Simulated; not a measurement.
# BNH (doublet): inputs that go wrong at distance B1–N2 = 1.384 Å

2 inputs are run for BNH (doublet) as typed; the log has to tell whether the result can be used and what must change.

Program: an electronic-structure code, Gaussian basis. Level of theory: the settings change from run to run. These are calculated values, not measurements.

24 further runs of the same task are left out: 5 for a known fault of the program, 16 that didn't finish, 3 set aside as unsound or not needed.

## Step 1: What is computed

The geometry derives from a PBE0/def2-TZVP stationary point (not a proven minimum). One bond is set to the value named and the two fragments are kept rigid.

3 atoms, charge 0, spin multiplicity 2.

Atoms are counted from 1 here; the program's logs count them from 0.

Bond lengths: B1–N2 1.384 Å, N2–H3 0.993 Å. Angles: B1–N2–H3 180.0°.

## Step 2: Input 1

File in.yaml:

```yaml
crystal:
  periodic: [false, false, false]
  atoms:
    - {symbol: B, position_ang: [0.000000, 0.000000, 1.253546]}
    - {symbol: N, position_ang: [0.000000, 0.000000, -0.130454]}
    - {symbol: H, position_ang: [0.000000, 0.000000, -1.123093]}
basis:
  gaussian: {orbitals: 6-31G}
magnetization: {spin_polarized: true, initial_magnetization: 2}
correlation: {method: ccsd_t, electrons: outside_noble_gas}
scf: {lower_state_search: off}
output: {forces: true}
```

On the command line:

```bash
$ dft run in.yaml --threads 1 --pin off --events-out ev --progress --plain --max-ram 2393MiB
```

Log:

```text
Error: a molecule whose nuclei and cores have a total charge of 13 cannot have a net charge of 0 together with 2 unpaired electrons
```

Wall time 0.03 s (1 thread of Arm Neoverse V2, shared host).

Diagnosis: The run was refused. The number of unpaired electrons doesn't fit the electron count. To mend it, make charge and initial_magnetization agree.

## Step 3: Input 2

File in.yaml:

```yaml
crystal:
  periodic: [false, false, false]
  atoms:
    - {symbol: B, position_ang: [0.000000, 0.000000, 1.253546]}
    - {symbol: N, position_ang: [0.000000, 0.000000, -0.130454]}
    - {symbol: H, position_ang: [0.000000, 0.000000, -1.123093]}
basis:
  gaussian: {orbitals: STO-3G}
magnetization: {spin_polarized: false, initial_magnetization: 1}
correlation: {method: fic_mrcisd_q, electrons: outside_noble_gas, active_space: {window: {electrons: 3, orbitals: 3}, places: [1, 2]}}
scf: {lower_state_search: off}
```

Same command.

Log:

```text
Error: invalid value for `correlation.active_space`: name one of window, places and ras
```

It took 0.03 s on 1 thread of Arm Neoverse V2, shared host.

Diagnosis: The run was refused. The active space is defined twice. To mend it, keep one definition.

## Step 4: Summary

| input | level | ended | cause | time |
| --- | --- | --- | --- | --- |
| 1 | CCSD(T) on UHF/6-31G | refused | the number of unpaired electrons doesn't fit the electron count | 0.03 s |
| 2 | MRCISD+Q(3,3)/STO-3G | refused | the active space is defined twice | 0.03 s |

2 refused.
